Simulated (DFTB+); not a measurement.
# C3H5N (propargylamine): DFTB1

What is the energy change on altering one bond length of C3H5N (propargylamine) at DFTB1? 

The results are computed with DFTB+ 25.1.

9 further runs of the same task are left out: 9 set aside as unsound or not needed.

**1. The structure to begin with**

C3H5N: 9 atoms, total charge 0, spin state singlet. SMILES: `C#CCN`. The coordinates come from a GFN2-xTB relaxation. This is one conformer, not always the lowest.

Bond lengths: C1–C2 1.197 Å, C2–C3 1.457 Å, C3–N4 1.457 Å, C1–H5 1.049 Å, C3–H6 1.096 Å, C3–H7 1.096 Å, N4–H8 1.015 Å, N4–H9 1.015 Å. Some angles: C1–C2–C3 174.2°, C2–C3–N4 114.0°, C2–C1–H5 177.3°, C2–C3–H6 109.1°, C2–C3–H7 109.2°, N4–C3–H6 108.0°, N4–C3–H7 108.0°, C3–N4–H8 110.2°, C3–N4–H9 110.2°, H6–C3–H7 108.3°.

**2. Energy and gradient at DFTB1**

Input file mol.xyz:

```xyz
9

C     -1.129680     0.787700    -1.482550
C     -0.226320     0.502670    -0.750080
C      0.780510     0.059900     0.206210
N      0.269290    -0.840290     1.231990
H     -1.891600     1.071590    -2.145860
H      1.582100    -0.458740    -0.331290
H      1.211320     0.934110     0.706980
H     -0.127070    -1.670860     0.804120
H     -0.468550    -0.386080     1.760480
```

Input file dftb_in.hsd:

```
Geometry = xyzFormat {
  <<< "mol.xyz"
}

Hamiltonian = DFTB {
  SCC = No
  SlaterKosterFiles = Type2FileNames {
    Prefix = "slakos/"
    Separator = ""
    Suffix = ".spl"
    LowerCaseTypeName = Yes
  }
  MaxAngularMomentum = {
    C = "p"
    N = "p"
    H = "s"
  }
  Charge = 0
  Filling = Fermi {
    Temperature [Kelvin] = 300
  }
}

Analysis = {
  PrintForces = Yes
}

Options = {
  WriteResultsTag = Yes
}

ParserOptions = {
  ParserVersion = 14
}
```

Started as:

```sh
dftb+ > run.log
```

Standard output:

```text
|  DFTB+ development version (commit: a23bfb2)

Reading input file 'dftb_in.hsd'
Parser version: 14

--------------------------------------------------------------------------------
Reading SK-files:
./slakos/cc.spl
./slakos/cn.spl
./slakos/ch.spl
./slakos/nn.spl
./slakos/nh.spl
./slakos/hh.spl
Done.

Processed input in HSD format written to 'dftb_pin.hsd'

Starting initialization...
--------------------------------------------------------------------------------
OpenMP threads:              1
Chosen random seed:          1566285137
Current stacksize:           unlimited
Mode:                        Static calculation
Self consistent charges:     No
Spin polarisation:           No
Nr. of up electrons:            11.000000
Nr. of down electrons:          11.000000
Periodic boundaries:         No
Electronic solver:           Relatively robust
Electronic temperature:              0.950045E-03 H      0.258520E-01 eV
Included shells:             C:  s, p
                             N:  s, p
                             H:  s
Extra options:
                             Mulliken analysis
                             Force calculation
Force type                   original

--------------------------------------------------------------------------------

***  Geometry step: 0

Total Energy:                       -9.3395606276 H         -254.1424 eV
Extrapolated to 0K:                 -9.3395606276 H         -254.1424 eV
Total Mermin free energy:           -9.3395606276 H         -254.1424 eV
Force related energy:               -9.3395606276 H         -254.1424 eV

--------------------------------------------------------------------------------
--------------------------------------------------------------------------------
--------------------------------------------------------------------------------
Missing                                +       0.00 (100.0%)       0.00 (100.0%)
Total                                  =       0.00 (100.0%)       0.00 (100.0%)
--------------------------------------------------------------------------------
```

detailed.out:

```text
Fermi distribution function

 Total charge:    -0.00000000

 Atomic gross charges (e)
 Atom           Charge
    1      -0.32158550
    2      -0.08877449
    3       0.11265615
    4      -0.53597755
    5       0.22753404
    6       0.08452614
    7       0.08413519
    8       0.21873856
    9       0.21874747

Nr. of electrons (up):     22.00000000
Atom populations (up)
 Atom       Population
    1       4.32158550
    2       4.08877449
    3       3.88734385
    4       5.53597755
    5       0.77246596
    6       0.91547386
    7       0.91586481
    8       0.78126144
    9       0.78125253

l-shell populations (up)
 Atom Sh.   l       Population
    1   1   0       1.28111219
    1   2   1       3.04047331
    2   1   0       1.23070667
    2   2   1       2.85806783
    3   1   0       1.16530298
    3   2   1       2.72204087
    4   1   0       1.47532769
    4   2   1       4.06064986
    5   1   0       0.77246596
    6   1   0       0.91547386
    7   1   0       0.91586481
    8   1   0       0.78126144
    9   1   0       0.78125253

Orbital populations (up)
 Atom Sh.   l   m       Population  Label
    1   1   0   0       1.28111219  s
    1   2   1  -1       1.04767146  p_y
    1   2   1   0       1.01407808  p_z
    1   2   1   1       0.97872377  p_x
    2   1   0   0       1.23070667  s
    2   2   1  -1       0.97094593  p_y
    2   2   1   0       0.94771880  p_z
    2   2   1   1       0.93940309  p_x
    3   1   0   0       1.16530298  s
    3   2   1  -1       0.92621376  p_y
    3   2   1   0       0.86756173  p_z
    3   2   1   1       0.92826538  p_x
    4   1   0   0       1.47532769  s
    4   2   1  -1       1.16157818  p_y
    4   2   1   0       1.35523093  p_z
    4   2   1   1       1.54384075  p_x
    5   1   0   0       0.77246596  s
    6   1   0   0       0.91547386  s
    7   1   0   0       0.91586481  s
    8   1   0   0       0.78126144  s
    9   1   0   0       0.78125253  s

Fermi level:                        -0.1331374161 H           -3.6229 eV
Band energy:                        -9.7867515370 H         -266.3111 eV
TS:                                  0.0000000000 H            0.0000 eV
Band free energy (E-TS):            -9.7867515370 H         -266.3111 eV
Extrapolated E(0K):                 -9.7867515370 H         -266.3111 eV
Output electrons (q):     22.0000000000

Energy H0:                          -9.7867515370 H         -266.3111 eV
Total Electronic energy:            -9.7867515370 H         -266.3111 eV
Repulsive energy:                    0.4471909095 H           12.1687 eV
Total energy:                       -9.3395606276 H         -254.1424 eV
Extrapolated to 0:                  -9.3395606276 H         -254.1424 eV
Total Mermin free energy:           -9.3395606276 H         -254.1424 eV
Force related energy:               -9.3395606276 H         -254.1424 eV

Non-constrained calculation

Non-SCC calculation

Total Forces
    1     -0.000758676874      0.000838533843     -0.001313958022
    2      0.003938739018     -0.007267612052      0.010907398047
    3      0.011110118092     -0.005914204152      0.012387236577
    4      0.007871683805      0.008595819836     -0.008699386620
    5     -0.017047878820      0.006601248541     -0.015175945083
    6      0.006266289875     -0.001257816818     -0.004566190197
    7      0.004176000708      0.006484951610      0.001177875805
    8     -0.004969430986     -0.014581181982     -0.005246359113
    9     -0.010586844818      0.006500261173      0.010529328606

Maximal derivative component:        0.170479E-01 au

Dipole moment:    0.00364118   -0.01343373    0.01980817 au
Dipole moment:    0.00925497   -0.03414514    0.05034736 Debye
```

Run time: 0.12 s. Hardware: 1 thread of Intel Xeon Platinum 8175M at 2.50GHz (Skylake/Cascade Lake), shared host.

**3. The distorted shape**

dftb_in.hsd: that of step 2 with these lines changed.

```diff
@@ -1,3 +1,13 @@
-Geometry = xyzFormat {
-  <<< "mol.xyz"
+Geometry = GenFormat {
+  9 C
+  C N H
+     1  1     -1.431714      0.920524     -1.769423
+     2  1     -0.528354      0.635494     -1.036953
+     3  1      0.780510      0.059900      0.206210
+     4  2      0.269290     -0.840290      1.231990
+     5  3     -2.193634      1.204414     -2.432733
+     6  3      1.582100     -0.458740     -0.331290
+     7  3      1.211320      0.934110      0.706980
+     8  3     -0.127070     -1.670860      0.804120
+     9  3     -0.468550     -0.386080      1.760480
 }
@@ -17,3 +27,2 @@
   }
-  Charge = 0
   Filling = Fermi {
```

Started as:

```sh
dftb+ > output.log
```

Standard output:

```text
|  DFTB+ development version (commit: a23bfb2)

Reading input file 'dftb_in.hsd'
Parser version: 14

--------------------------------------------------------------------------------
Reading SK-files:
./slakos/cc.spl
./slakos/cn.spl
./slakos/ch.spl
./slakos/nn.spl
./slakos/nh.spl
./slakos/hh.spl
Done.

Processed input in HSD format written to 'dftb_pin.hsd'

Starting initialization...
--------------------------------------------------------------------------------
OpenMP threads:              1
Chosen random seed:          1566285266
Current stacksize:           unlimited
Mode:                        Static calculation
Self consistent charges:     No
Spin polarisation:           No
Nr. of up electrons:            11.000000
Nr. of down electrons:          11.000000
Periodic boundaries:         No
Electronic solver:           Relatively robust
Electronic temperature:              0.950045E-03 H      0.258520E-01 eV
Included shells:             C:  s, p
                             N:  s, p
                             H:  s
Extra options:
                             Mulliken analysis
                             Force calculation
Force type                   original

--------------------------------------------------------------------------------

***  Geometry step: 0

Total Energy:                       -9.2951792041 H         -252.9347 eV
Extrapolated to 0K:                 -9.2951792041 H         -252.9347 eV
Total Mermin free energy:           -9.2951792041 H         -252.9347 eV
Force related energy:               -9.2951792041 H         -252.9347 eV

--------------------------------------------------------------------------------
--------------------------------------------------------------------------------
--------------------------------------------------------------------------------
Missing                                +       0.00 (100.0%)       0.00 (100.0%)
Total                                  =       0.00 (100.0%)       0.00 (100.0%)
--------------------------------------------------------------------------------
```

detailed.out:

```text
Fermi distribution function

 Total charge:    -0.00000000

 Atomic gross charges (e)
 Atom           Charge
    1      -0.23487849
    2      -0.39236368
    3       0.19283542
    4      -0.43253161
    5       0.22878721
    6       0.09765745
    7       0.09752858
    8       0.22148042
    9       0.22148471

Nr. of electrons (up):     22.00000000
Atom populations (up)
 Atom       Population
    1       4.23487849
    2       4.39236368
    3       3.80716458
    4       5.43253161
    5       0.77121279
    6       0.90234255
    7       0.90247142
    8       0.77851958
    9       0.77851529

l-shell populations (up)
 Atom Sh.   l       Population
    1   1   0       1.28560838
    1   2   1       2.94927011
    2   1   0       1.40271112
    2   2   1       2.98965257
    3   1   0       1.25380279
    3   2   1       2.55336179
    4   1   0       1.47246414
    4   2   1       3.96006747
    5   1   0       0.77121279
    6   1   0       0.90234255
    7   1   0       0.90247142
    8   1   0       0.77851958
    9   1   0       0.77851529

Orbital populations (up)
 Atom Sh.   l   m       Population  Label
    1   1   0   0       1.28560838  s
    1   2   1  -1       1.00489965  p_y
    1   2   1   0       0.98395595  p_z
    1   2   1   1       0.96041452  p_x
    2   1   0   0       1.40271112  s
    2   2   1  -1       0.99482698  p_y
    2   2   1   0       0.99328241  p_z
    2   2   1   1       1.00154318  p_x
    3   1   0   0       1.25380279  s
    3   2   1  -1       0.92968623  p_y
    3   2   1   0       0.81521548  p_z
    3   2   1   1       0.80846008  p_x
    4   1   0   0       1.47246414  s
    4   2   1  -1       1.15149060  p_y
    4   2   1   0       1.31021933  p_z
    4   2   1   1       1.49835754  p_x
    5   1   0   0       0.77121279  s
    6   1   0   0       0.90234255  s
    7   1   0   0       0.90247142  s
    8   1   0   0       0.77851958  s
    9   1   0   0       0.77851529  s

Fermi level:                        -0.1599568951 H           -4.3526 eV
Band energy:                        -9.7147271096 H         -264.3512 eV
TS:                                  0.0000000000 H            0.0000 eV
Band free energy (E-TS):            -9.7147271096 H         -264.3512 eV
Extrapolated E(0K):                 -9.7147271096 H         -264.3512 eV
Output electrons (q):     22.0000000000

Energy H0:                          -9.7147271096 H         -264.3512 eV
Total Electronic energy:            -9.7147271096 H         -264.3512 eV
Repulsive energy:                    0.4195479055 H           11.4165 eV
Total energy:                       -9.2951792041 H         -252.9347 eV
Extrapolated to 0:                  -9.2951792041 H         -252.9347 eV
Total Mermin free energy:           -9.2951792041 H         -252.9347 eV
Force related energy:               -9.2951792041 H         -252.9347 eV

Non-constrained calculation

Non-SCC calculation

Total Forces
    1     -0.002224973331      0.000731848487     -0.001797979185
    2      0.052140064571     -0.023380478406      0.050409466136
    3     -0.018789081616     -0.029050914558      0.032344560575
    4      0.011082938180      0.043408278195     -0.054290862648
    5     -0.018120497719      0.006533047873     -0.015613839569
    6     -0.005429843111      0.001011701735     -0.014537749050
    7     -0.008196083880      0.011290984168     -0.006926734201
    8     -0.002252717584     -0.016443934894     -0.003147956474
    9     -0.008209805511      0.005899467399      0.013561094415

Maximal derivative component:        0.542909E-01 au

Dipole moment:    0.40906116   -0.42380743    0.71315978 au
Dipole moment:    1.03972984   -1.07721112    1.81267150 Debye
```

Run time: 0.12 s. Hardware: 1 thread of Intel Xeon Platinum 8175M at 2.50GHz (Skylake/Cascade Lake), shared host.

**4. Results**

At DFTB1:

| quantity | value |
| --- | --- |
| first shape: total energy | -9.33956 Eh |
| first shape: dipole moment | 0.06 D |
| first shape: HOMO energy | -7.24 eV |
| first shape: LUMO energy | -0.01 eV |
| first shape: HOMO–LUMO gap | 7.23 eV |
| first shape: largest force on an atom | 1.222 eV/Å |
| distorted shape: total energy | -9.29518 Eh |
| distorted shape: dipole moment | 2.35 D |
| distorted shape: HOMO energy | -7.52 eV |
| distorted shape: LUMO energy | -1.18 eV |
| distorted shape: HOMO–LUMO gap | 6.34 eV |
| distorted shape: largest force on an atom | 3.918 eV/Å |
| energy change with the C2–C3 bond stretched from 1.457 to 1.895 Å | 1.208 eV |

**Reading.** With the C2–C3 bond stretched from 1.457 to 1.895 Å the energy rises by 1.21 eV (117 kJ/mol). The first shape isn't relaxed at this level, so the change isn't measured from a minimum. The largest force (first shape) is 1.22 eV/Å: the shape isn't a stationary point for this species at this level. The dipole (first shape) comes from point charges on the atoms alone, without atomic dipoles, so it is partial. The dipole (distorted shape) comes from point charges on the atoms alone, without atomic dipoles, so it is partial.
